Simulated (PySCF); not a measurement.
**Substituent chemical shifts**

Parent skeleton `[cH:1]1[cH:2][cH:3][cH:4][cH:5][cH:6]1`; one hydrogen on atom 1 is replaced by X. Hydrogens on one atom are averaged.

PySCF calculation with coordinates at the GFN2-xTB level and PBE0/pcSseg-1 with gauge-including orbitals; averaged over atoms made equivalent by symmetry, fast rotation or ring inversion, one conformer, relativity neglected, gas phase.

Referencing at the same level of theory: 13C (σref 186.93) and 1H (σref 31.72) vs TMS.

Parent (X = H): C1 133.9, C2/C6 133.9, C3/C5 133.9, C4 133.9, H(C2)/H(C6) 7.66, H(C3)/H(C5) 7.66, H(C4) 7.66 ppm. Effects are Δδ = δ(X) − δ(H), positive for deshielding.

Known members:
| X | C1 | C2/C6 | C3/C5 | C4 | H(C2)/H(C6) | H(C3)/H(C5) | H(C4) |
| --- | --- | --- | --- | --- | --- | --- | --- |
| CHF2 | +8.5 | -0.9 | +0.3 | +2.6 | +0.27 | +0.14 | +0.15 |
| CF=CF2 | -1.1 | -5.0 | +0.7 | +0.2 | +0.25 | +0.11 | -0.03 |
| N=CH2 | +23.5 | -8.8 | +0.7 | -2.9 | -0.47 | +0.00 | -0.19 |
| CH3 | +9.5 | +0.4 | +0.1 | -3.2 | -0.17 | -0.10 | -0.23 |
| OCHO | +25.6 | -4.6 | +1.2 | -1.5 | -0.23 | +0.08 | -0.05 |

Four more derivatives gave (Δδ, ppm):
```
compound     C1  C2/C6  C3/C5    C4  H(C2)/H(C6)  H(C3)/H(C5)  H(C4)
       1  +12.9   -0.2   +0.8  +0.4        +0.18        +0.16  +0.10
       2   -0.3   +5.1   +0.6  +8.6        +1.06        +0.24  +0.37
       3  +33.0  -16.0   +1.0  -8.7        -0.64        -0.08  -0.48
       4  +14.3   +0.9   +0.0  -2.6        -0.20        -0.05  -0.15
```

Question: Their substituents are 4-pyridyl, COCF3, OCH3, nPr. Which is which?

Answer: 1: X = 4-pyridyl (c1ccc(-c2ccncc2)cc1); 2: X = COCF3 (O=C(c1ccccc1)C(F)(F)F); 3: X = OCH3 (COc1ccccc1); 4: X = nPr (CCCc1ccccc1).

Time and hardware: 10 timed runs behind this (PBE0/pcSseg-1 NMR shielding; inputs of 12 to 21 atoms) needed 17 to 88 s of wall time each (median 29 s), on one thread of Arm Neoverse V2 or Intel Xeon at 2.5 GHz (where recorded). Some hosts were shared, so the times are rough.
